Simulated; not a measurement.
C2H2FN can be A, `FC1C=N1`, or B, `FC1=CN1`.

Gas-phase electronic energies from the program, PBE0-D4/def2-TZVP geometries. CCSD(T)/CBS adds triple-zeta CCSD(T) − MP2 to the extrapolated MP2 energy (def2 sets, frozen cores). Functionals use def2-TZVPP. B3LYP here is the variant with VWN-RPA as its local correlation; programs differ in this.

Q: Which isomer does CCSD(T)/CBS put lower? Give the gap. (An estimate is asked.)

A: Computed: A, by 177.0 kJ/mol.

Q: Give E(B) − E(A) in kJ/mol with B2PLYP, CCSD(T)/def2-TZVPP, BLYP-D4, PBE-D4, B3LYP, CCSD(T)/def2-SVP, CCSD/def2-TZVPP. (An estimate is asked.)

A: Computed: B2PLYP 177.0, CCSD(T)/def2-TZVPP 179.0, BLYP-D4 164.9, PBE-D4 164.1, B3LYP 173.2, CCSD(T)/def2-SVP 188.0, CCSD/def2-TZVPP 183.3. None reverses the order clearly.

Q: Does the order hold for the free energy at 298.15 K (harmonic terms from PBE0-D4)? (An estimate is asked.)

A: The calculation gave: Yes: G(B) − G(A) = +173.2 kJ/mol.

Largest T1 diagnostic: 0.013.

From r2SCAN to r2SCAN0 (25 % exact exchange), in def2-TZVPP and without D4, E(B) − E(A) moves by +5.8 kJ/mol. At CCSD(T), def2-SVP lies +11.0 kJ/mol from the extrapolated value and def2-TZVPP +2.0 kJ/mol.

Wall times of runs on species here (6 atoms): BLYP-D4/def2-TZVPP single point (2 runs), 1 to 1.2 s each; PBE0-D4/def2-TZVP vibrational analysis (2 runs), 35 to 44 s each. They ran on 2 threads of Arm Neoverse V1 or Arm Neoverse V2. The hosts were shared, and the program was a development build.
